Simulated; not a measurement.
**BNH (quartet): trial inputs and their diagnosis at distance B1–H3 = 1.319 Å**

1 input is run for BNH (quartet) as typed; the log has to tell whether the result can be used and what must change.

The runs use an electronic-structure code, Gaussian basis; the settings change from run to run.

17 further runs of the same task are left out: 12 that didn't finish, 5 set aside as unsound or not needed.

## Step 1: The system

The geometry derives from a PBE0/def2-TZVP stationary point (not a proven minimum). One bond is set to the value named and the two fragments are kept rigid.

3 atoms, charge 0, spin multiplicity 4.

Atoms are counted from 1 here; the program's logs count them from 0.

Bond lengths: B1–N2 1.503 Å, B1–H3 1.319 Å. Angles: N2–B1–H3 117.0°.

## Step 2: Attempt 1

Contents of in.yaml:

```yaml
crystal:
  periodic: [false, false, false]
  atoms:
    - {symbol: B, position_ang: [0.000000, -0.188734, 0.770282]}
    - {symbol: N, position_ang: [0.000000, 0.083919, -0.707707]}
    - {symbol: H, position_ang: [0.000000, 0.858162, 1.572634]}
basis:
  gaussian: {orbitals: 6-31G}
magnetization: {spin_polarized: false, initial_magnetization: 4}
correlation: {method: ccsd_t, electrons: all}
output: {forces: true}
```

Started as:

```
$ dft run in.yaml --threads 1 --pin off --events-out ev --progress --plain --max-ram 2393MiB
```

The program printed:

```text
Error: a molecule whose nuclei and cores have a total charge of 13 cannot have a net charge of 0 together with 4 unpaired electrons
```

Wall time 0.03 s (1 thread of Arm Neoverse V1, shared host).

Diagnosis: The run was refused. The number of unpaired electrons doesn't fit the electron count. To mend it, make charge and initial_magnetization agree.

## Step 3: How the runs ended

| attempt | level | ended | cause | time |
| --- | --- | --- | --- | --- |
| 1 | CCSD(T) on ROHF/6-31G | refused | the number of unpaired electrons doesn't fit the electron count | 0.03 s |

1 refused.
